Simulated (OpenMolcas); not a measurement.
# A workflow on quartet BH2, part 2 of 2

OpenMolcas 26.06. The steps go on from the part before.

## (5) The energy at SC-NEVPT2(3,3)/3-21G (run 4)

Input file step4.inp:

```
&GATEWAY
 BasLib
 $CurrDir
 Coord
 3
 angstrom
 B        0.262840      -0.166230       0.128640
 H        0.280020       0.985320       0.260980
 H       -0.542860      -0.819090      -0.389630
 Basis
 3-21G
 Group
 NoSym

&SEWARD

&RASSCF
 FileOrb
 $CurrDir/step2.RasOrb
 Spin
 4
 Nactel
 3 0 0
 Inactive
 2
 Ras2
 3
 OrbListing
 Nothing
 OrbAppear
 Compact

&CASPT2
 SC-NEVPT2
 Frozen
 1
```

The basis set 3-21G is read from a file made from the Basis Set Exchange's data (not shown).

Command:

```
$ export MOLCAS_MEM=1860
$ pymolcas step4.inp > step4.log
```

Output:

```text
--- Start Module: gateway ---

                                              &GATEWAY

                       available to each process: 1.9 GB of memory, 1 thread

 Basis Set     1 Label: B.3-21G
 Basis set is read from library:.
 basistype.tbl is not found

 Basis Set     2 Label: H.3-21G
 Basis set is read from library:.
 basistype.tbl is not found

++    Symmetry information:
      ---------------------

                    Character Table for C1

                             E
                    a        1  x, y, xy, Rz, z, xz, Ry, yz, Rx, I
--

++    Basis set information:
      ----------------------

      Basis set label: B.3-21G.........

      Electronic valence basis set:
      ------------------
      Associated Effective Charge   5.000000 au
      Associated Actual Charge      5.000000 au
      Nuclear Model: Point charge

      Shell  nPrim  nBasis  Cartesian Spherical Contaminant
         s       6       3        X
         p       3       2        X

      Basis set label: H.3-21G.........

      Electronic valence basis set:
      ------------------
      Associated Effective Charge   1.000000 au
      Associated Actual Charge      1.000000 au
      Nuclear Model: Point charge

      Shell  nPrim  nBasis  Cartesian Spherical Contaminant
         s       3       2        X
--

++    Molecular structure info:
      -------------------------

                    ************************************************
                    **** Cartesian Coordinates / bohr, angstrom ****
                    ************************************************

     Center  Label                x              y              z                     x              y              z
        1      B1               0.496696      -0.314129       0.243094              0.262840      -0.166230       0.128640
        2      H2               0.529161       1.861985       0.493181              0.280020       0.985320       0.260980
        3      H3              -1.025857      -1.547856      -0.736294             -0.542860      -0.819090      -0.389630

                    ***************************************
                    *    InterNuclear Distances / bohr    *
                    ***************************************

               1 B1            2 H2            3 H3
    1 B1       0.000000
    2 H2       2.190678        0.000000
    3 H3       2.190764        3.944199        0.000000

                    *******************************************
                    *    InterNuclear Distances / angstrom    *
                    *******************************************

               1 B1            2 H2            3 H3
    1 B1       0.000000
    2 H2       1.159257        0.000000
    3 H3       1.159303        2.087180        0.000000

                    **************************************
                    *    Valence Bond Angles / degree    *
                    **************************************
                          Atom centers                 Phi
                      2 H2       1 B1       3 H3       128.37
--

            Nuclear Potential Energy              4.81824385 au

--- Stop Module: gateway /rc=_RC_ALL_IS_WELL_ ---

--- Start Module: seward ---

                                              &SEWARD

                       available to each process: 1.9 GB of memory, 1 thread

               SEWARD will generate:
                  Multipole Moment integrals up to order  2
                  Kinetic Energy integrals
                  Nuclear Attraction integrals (point charge)
                  One-Electron Hamiltonian integrals
                  Velocity integrals
                  Orbital angular momentum around (  0.3814  -0.2412   0.1867 )
                  Velocity quadrupole around (  0.3814  -0.2412   0.1867 )
                  Two-Electron Repulsion integrals

                   Integrals are discarded if absolute value <: 1.00E-14
                   Integral cutoff threshold is set to       <: 1.00E-16

            Nuclear Potential Energy              4.81824385 au

      Basis set specifications :
      Symmetry species         a
      Basis functions           13

--- Stop Module: seward /rc=_RC_ALL_IS_WELL_ ---

--- Start Module: rasscf ---

                                              &RASSCF

                       available to each process: 1.9 GB of memory, 1 thread

      Header of the ONEINT file:
      --------------------------

      OrdInt status: non-squared

      Cartesian coordinates in angstrom:
      -----------------------------------------------------
      No.  Label        X            Y            Z
      -----------------------------------------------------
       1   B1         0.26284000  -0.16623000   0.12864000
       2   H2         0.28002000   0.98532000   0.26098000
       3   H3        -0.54286000  -0.81909000  -0.38963000
      -----------------------------------------------------
      Nuclear repulsion energy =    4.81824385

++    Wave function specifications:
      -----------------------------

      Number of closed shell electrons           4
      Number of electrons in active shells       3
      Max number of holes in RAS1 space          0
      Max nr of electrons in RAS3 space          0
      Number of inactive orbitals                2
      Number of active orbitals                  3
      Number of secondary orbitals               8
      Spin quantum number                      1.5
      State symmetry                             1
--

++    Orbital specifications:
      -----------------------

      Symmetry species                           1
                                                 a
      Frozen orbitals                            0
      Inactive orbitals                          2
      Active orbitals                            3
      RAS1 orbitals                              0
      RAS2 orbitals                              3
      RAS3 orbitals                              0
      Secondary orbitals                         8
      Deleted orbitals                           0
      Number of basis functions                 13
--

++    CI expansion specifications:
      ----------------------------

      Number of CSFs                             1
      Number of determinants                     1
      Number of root(s) required                 1
      Root chosen for geometry opt.              1
      CI root used                               1

      highest root included in the CI            1
      max. size of the explicit Hamiltonian      1
--

++    Optimization specifications:
      ----------------------------

      RASSCF algorithm: Conventional
      Maximum number of macro iterations       200
      Maximum number of SX iterations          100
      Threshold for RASSCF energy            1.000E-08
      Threshold for max MO rotation          1.000E-01
      Threshold for max BLB element          1.000E-04
      Level shift parameter                  5.000E-01
      Make Quasi-Newton update
--

      The MO-coefficients are taken from the file:
      step2.RasOrb
      Title: RASSCF average (pseudo-natural) orbitals

      Total molecular charge    0.00

      ************************************************************************************************************************
      *                                            Wave function control section                                             *
      ************************************************************************************************************************

                                         RASSCF iterations: Energy and convergence statistics
                                         ----------------------------------------------------

          iter iter root      energy       change     param      element    value   shift minimum  type update hh:mm:ss
 Nr of preliminary CI iterations:   1
        1   1    3    1   -25.40066628    0.00E+00  -2.59E-06    2   6 1  3.05E-06   0.20   0.00    SX    NO    0:00:00
        2   1    2    1   -25.40066628   -2.23E-11  -1.62E-06    2   6 1  1.22E-06   0.20   0.00    SX    NO    0:00:00
        3   1    2    1   -25.40066628   -6.50E-12  -1.00E-06    2   5 1  6.66E-07   0.20   0.00    SX    NO    0:00:00
        4   1    2    1   -25.40066628   -2.28E-12  -6.20E-07    2   5 1  4.13E-07   0.20   0.00    SX    NO    0:00:00
      Convergence after  4 iterations
        5   1    2    1   -25.40066628   -7.57E-13  -6.20E-07    2   5 1  2.56E-07   0.20   0.00    SX    NO    0:00:00

      ************************************************************************************************************************
                                                      Wave function printout:
                       occupation of active orbitals, and spin coupling of open shells (u,d: Spin up or down)
      ************************************************************************************************************************

      Note: transformation to natural orbitals
      has been made, which may change the order of the CSFs.

      printout of CI-coefficients larger than  0.05 for root  1
      energy=     -25.400666
      conf/sym  111     Coeff  Weight
             1  uuu   1.00000 1.00000

      Natural orbitals and occupation numbers for root  1
      sym 1:   1.000000   1.000000   1.000000

      ************************************************************************************************************************
      *                                                    Final results                                                     *
      ************************************************************************************************************************

++    Final optimization conditions:
      ------------------------------

      Average CI energy                             -25.40066628
      RASSCF energy for state  1                    -25.40066628
      Super-CI energy                                -0.00000000
      RASSCF energy change                           -0.00000000
      Max change in MO coefficients               1.348E-06
      Max non-diagonal density matrix element    -6.197E-07
      Maximum BLB matrix element                  2.560E-07
      (orbital pair   2,   5 in symmetry   1)
      Norm of electronic gradient            3.786E-07
--

      Final state energy(ies):
      ------------------------

::    RASSCF root number  1 Total energy:    -25.40066628
      Von Neumann Entropy (Root   1) =  1.50000

      Mulliken population analysis for root number:  1
      -----------------------------------------------

++    Molecular charges:
      ------------------

      Mulliken charges per centre
      ---------------------------

                B1      H2      H3
      Total    5.3986  0.8008  0.8006

      N-E     -0.3986  0.1992  0.1994

      Total electronic charge=    7.000000

      Total            charge=   -0.000000
--

      Expectation values of various properties for root number:  1
      -----------------------------------------------------------

++    Molecular properties:
      ---------------------

      Charge (e):
                      =   -0.0000
      Dipole Moment (debye):
      Origin of the operator (angstrom)=    0.2018   -0.1276    0.0988
                   X= -1.0978E+00               Y=  6.9217E-01               Z= -5.3753E-01           Total=  1.4047E+00
      Quadrupole Moment (debye*angstrom):
      Origin of the operator (angstrom)=    0.2018   -0.1276    0.0988
                  XX= -8.9282E+00              XY=  1.3240E+00              XZ=  8.8736E-01              YY= -6.3462E+00
                  YZ=  1.1554E+00              ZZ= -9.6509E+00
      In traceless form (debye*angstrom)
                  XX= -9.2968E-01              XY=  1.9860E+00              XZ=  1.3310E+00              YY=  2.9434E+00
                  YZ=  1.7332E+00              ZZ= -2.0137E+00
--

      Mulliken spin population analysis for root number:  1
      ---------------------------------------------------

++    Molecular charges:
      ------------------

      Mulliken spin population per centre
      ---------------------------

                B1      H2      H3
      Total    2.3422  0.3285  0.3292

      Total electronic spin=    3.000000
--

      Average orbitals are written to the RASORB file
      Natural orbitals for root   1 are written to the RASORB.1 file
      Spin density orbitals for root   1 are written to the SPDORB.1 file

--- Stop Module: rasscf /rc=_RC_ALL_IS_WELL_ ---

--- Start Module: caspt2 ---

                                              &CASPT2

                       available to each process: 1.9 GB of memory, 1 thread

 ###############################################################################
 ###    WARNING: User changed nr of frozen orbitals.                         ###
 ###############################################################################

++    Wave function specifications:
      -----------------------------

      Number of closed shell electrons           2
      Number of electrons in active shells       3
      Max number of holes in RAS1 space          0
      Max number of electrons in RAS3 space      0
      Number of inactive orbitals                1
      Number of active orbitals                  3
      Number of secondary orbitals               8
      Spin quantum number                      1.5
      State symmetry                             1
      Number of CSFs                             1
      Number of CASSCF root(s) available         1
      NEVPT2 state passed to geometry opt.       1
      A file JOBMIX will be created
      This is a high spin open shell RHF reference function
--

++    Orbital specifications:
      -----------------------

      Symmetry species                           1
                                                 a
      Frozen orbitals                            1
      Inactive orbitals                          1
      Active orbitals                            3
      Secondary orbitals                         8
      Deleted orbitals                           0
      Number of basis functions                 13
--

++    NEVPT2 specifications:
      ----------------------

      Type of calculation                        SS-NEVPT2
      Internal contraction for energies          partially and strongly contracted
                                                 (PC-NEVPT2 and SC-NEVPT2)
      Denominator threshold for SC-NEVPT2        1.00E-09
      Fock operator                              state-specific
      0th-order Hamiltonian                      DYALL
      IPEA shift                                 0.00
      Real shift                                 0.00
      Imaginary shift                            0.00
      The input orbitals will be transformed to quasi-canonical
--

--------------------------------------------------------------------------------
 Estimated memory requirements:
  POLY3 :                   250087
  RHS:                      251098
  SIGMA :                   250864
  PRPCTL:                        0
 Available workspace:    232491919

++ NEVPT2 computation for group   1

********************************************************************************
 Multi-State initialization phase begins for group   1
--------------------------------------------------------------------------------
********************************************************************************
 Compute H0 matrices for state    1
--------------------------------------------------------------------------------
--------------------------------------------------------------------------------
 H0 matrices have been computed.

********************************************************************************
  NEVPT2 EQUATION SOLUTION
--------------------------------------------------------------------------------
 ###############################################################################
 ###    Location: AixRd                                                      ###
 ###    File: LUCIEX                                                         ###
 ###    Premature abort while reading buffer from disk                       ###
 ###    End of file reached                                                  ###
 ###############################################################################

--- Stop Module: caspt2 /rc=-6 ---

.########################.
.# Non-zero return code #.
.########################.

    Timing: Wall=1.22 User=0.97 System=0.24
```

Wall time 1.4 s (1 thread of Arm Neoverse V2, shared host); peak memory 0.37 GiB.

The job broke off with an error.

## (6) The energy at MRCI(3,3)/3-21G (run 5)

Input file step5.input:

```
* BH2 MRCI

&GATEWAY
  BasLib=$CurrDir
  Coord
  3
  angstrom
  B        0.262840      -0.166230       0.128640
  H        0.280020       0.985320       0.260980
  H       -0.542860      -0.819090      -0.389630
  Basis=3-21G
  Group=NoSym

&SEWARD

&RASSCF
  FileOrb=$CurrDir/step2.RasOrb
  Spin=4
  Nactel=3 0 0
  Inactive=2
  Ras2=3
  OrbListing=Nothing
  OrbAppear=Compact

&MOTRA
  LumOrb
  Frozen=1

&GUGA
  Electrons=5
  Spin=4
  Inactive=1
  Active=3
  CIAll=1

&MRCI
  SDCI
```

The basis set 3-21G is read from a file made from the Basis Set Exchange's data (not shown).

Command:

```
$ export MOLCAS_MEM=1860
$ pymolcas step5.input > step5.log
```

Output, shortened:

```text
--- Start Module: gateway ---
[...]
--- Stop Module: gateway /rc=_RC_ALL_IS_WELL_ ---
[...]
      Basis functions           13
[...]
      Number of active orbitals                  3
[...]
      Spin quantum number                      1.5
[...]
      Active orbitals                            3
[...]
      Number of CSFs                             1
[...]
      Number of root(s) required                 1
[...]
      Convergence after  4 iterations
[...]
      printout of CI-coefficients larger than  0.05 for root  1
      energy=     -25.400666
      conf/sym  111     Coeff  Weight
             1  uuu   1.00000 1.00000
      Natural orbitals and occupation numbers for root  1
      sym 1:   1.000000   1.000000   1.000000
      ************************************************************************************************************************
      *                                                    Final results                                                     *
[...]
::    RASSCF root number  1 Total energy:    -25.40066628
[...]
      Dipole Moment (debye):
      Origin of the operator (angstrom)=    0.2018   -0.1276    0.0988
                   X= -1.0978E+00               Y=  6.9217E-01               Z= -5.3753E-01           Total=  1.4047E+00
      Quadrupole Moment (debye*angstrom):
[...]
      *** WARNING: Default frozen orbitals is overwritten by user input.
      *** Default values:   1
[...]
--- Start Module: guga ---
[...]
--- Stop Module: guga /rc=_RC_ALL_IS_WELL_ ---
--- Start Module: mrci ---
[...]
       (But an ACPF correction will be computed)
       USE THE DEFAULT ACPF G-VALUE GFAC=  0.40000000000000002
[...]
                      CI ENERGY:   -25.45369532
[...]
                ACPF CORRECTION:    -0.00141409
[...]
      Total electronic charge=    7.000000
      Total            charge=    0.000000
[...]
     ACPF CORRECTION:     -0.00141409
[...]
  CI State   1     Total energy:    -25.45369532     QDav:     -0.00239947     QACPF:     -0.00141409
[...]
--- Stop Module: mrci /rc=_RC_ALL_IS_WELL_ ---
[...]
```

Run time: 1.4 s. Hardware: 1 thread of Arm Neoverse V2, shared host; peak memory 0.37 GiB.

## (7) Summary of results

What follows sums up all 2 parts.

```
                                                quantity                value
                          run 1, UHF/3-21G: total energy         -25.40363 Eh
                         run 1, UHF/3-21G: dipole moment               1.38 D
    run 1, UHF/3-21G: HOMO energy (highest over α and β)             -8.44 eV
     run 1, UHF/3-21G: LUMO energy (lowest over α and β)             -3.31 eV
                                  run 1, UHF/3-21G: ⟨S²⟩                3.757
                  run 2, CASSCF(3,3)/3-21G: total energy         -25.40067 Eh
run 2, CASSCF(3,3)/3-21G: dipole moment (CASSCF density)               1.40 D
                  run 3, CASPT2(3,3)/3-21G: total energy         -25.43848 Eh
run 3, CASPT2(3,3)/3-21G: dipole moment (CASSCF density)               1.40 D
                    run 5, MRCI(3,3)/3-21G: total energy         -25.45370 Eh
  run 5, MRCI(3,3)/3-21G: dipole moment (CASSCF density)               1.40 D
                             run 4, SC-NEVPT2(3,3)/3-21G  no result (crashed)
```

**Reading.** Mulliken charges (run 5, MRCI(3,3)/3-21G) of the CASSCF density run from -0.40 on B1 to +0.20 on H3; they depend strongly on the basis. 1 of the 5 runs did not end normally.
